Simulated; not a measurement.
Calculated with an electronic-structure code (gas phase, PBE0-D4/def2-TZVP geometries, no zero-point term in ΔE). CBS: MP2 limit from def2 TZ/QZ plus the TZ coupled-cluster correction, frozen cores. This one scheme is used for every species. Functionals use def2-TZVPP. B3LYP here is the variant with VWN-RPA as its local correlation; programs differ in this. Each species was taken in one conformer, which may not be the lowest.

Reaction (substitution at a C–C bond): `NC(S)C=O` + NH₃ → `NC(N)S` + `C=O`

```tsv
level	ΔE (kJ/mol)	difference from CCSD(T)/CBS
PBE-D4	47.3	-1.7
r2SCAN-D4	50.1	1.1
B3LYP-D4	45.9	-3.1
ωB97X-V	47.4	-1.6
ωB97M-V	48.5	-0.5
B2PLYP	46.2	-2.8
B3LYP	44.0	-5.0
HF/def2-TZVPP	42.7	-6.3
MP2/def2-TZVPP	50.5	1.5
SCS-MP2/def2-TZVPP	46.7	-2.3
CCSD/def2-TZVPP	46.8	-2.2
CCSD(T)/def2-TZVPP	47.4	-1.6
MP2/def2-QZVPP	51.4	2.4
SCS-MP2/def2-QZVPP	47.6	-1.4
HF/CBS(def2)	42.6	-6.4
CCSD/CBS(def2)	48.4	-0.6
CCSD(T)/CBS	49.0	0
```

Largest T1 diagnostic among the species: 0.015.

In def2-TZVPP, CCSD(T) changes the Hartree–Fock value by +4.7 kJ/mol (the triples alone add +0.7 kJ/mol) and MP2 changes it by +7.8 kJ/mol.

CCSD(T)/CBS has its own doubt, a few kJ/mol and more with outer-core shells, so smaller differences from it don't rank the levels.

Wall-clock times of runs on species here (4 to 10 atoms): B97M-V/def2-TZVPP single point (3 runs), 1.1 to 11 s each on 2 threads; CCSD(T)/def2-TZVPP single point (4 runs), 1 s to 1.8 min each on 2 to 4 threads. They ran on various AMD EPYC and Arm Neoverse processors (where recorded). Some hosts were shared with other jobs. The program was a development build.
